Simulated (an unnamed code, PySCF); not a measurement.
Stretching the C1–C2 bond in C3H8 (SMILES CCC) (multiplicity 1 held, fragments rigid). Energies count from the point at 1.526 Å.
Geometry at that point (charge 0, multiplicity 1):
```csv
atom,x (Å),y (Å),z (Å)
C,1.1922,0.5035,-0.0893
C,0.1125,-0.5740,-0.0332
C,-1.2918,0.0046,0.1186
H,2.1880,0.0694,-0.1978
H,1.0287,1.1785,-0.9332
H,1.1895,1.1087,0.8208
H,0.3186,-1.2529,0.7998
H,0.1590,-1.1836,-0.9405
H,-2.0484,-0.7814,0.1567
H,-1.3760,0.5935,1.0355
H,-1.5368,0.6632,-0.7185
```

R- and RO- levels are restricted; in cc, def2 and unpolarised 6-31G sets they are followed outwards from rest. Active spaces are followed from a long bond inwards. Levels need not reach the same state.

Cores are frozen in the correlated methods. Rows in 6-31G* carry no dispersion term and start afresh at each structure (6-31G* with six Cartesian d functions). MP2/6-31G* freezes PySCF's default core.

Codes used: the unnamed code with Gaussian orbitals; PySCF for 6-31G* rows. Values without a source in brackets are computed.

Energies in eV.

| R (Å) | R-PBE/cc-pVTZ | R-MP2/6-31G* | R-SCS-MP2/cc-pVTZ | CASSCF(2,2)/cc-pVTZ |
|---|---|---|---|---|
| 1.221 | 2.27 | 2.46 | 2.35 | 2.59 |
| 1.374 | 0.43 | 0.45 | 0.44 | 0.54 |
| 1.526 | 0.00 | 0.00 | 0.00 | 0.00 |
| 1.679 | 0.23 | 0.28 | 0.26 | 0.18 |
| 1.832 | 0.74 | 0.88 | 0.82 | 0.66 |
| 2.061 | 1.66 | 1.95 | 1.84 | 1.54 |
| 2.290 | 2.54 | 2.97 | 2.81 | 2.36 |
| 2.671 | 3.74 | 4.34 | 4.12 | 3.32 |
| 3.053 | 4.58 | 5.24 | 4.98 | 3.81 |
| 3.511 | 5.22 | 5.77 | 5.52 | 4.04 |
| 4.121 | 5.69 | 5.71 | 5.55 | 4.11 |
| 4.885 | 5.95 | 4.86 | 4.78 | 4.12 |

Doubts at one or more of the structures used: a restricted determinant that unrestricted orbitals would lower (R-PBE/cc-pVTZ, R-MP2/6-31G*, R-SCS-MP2/cc-pVTZ).
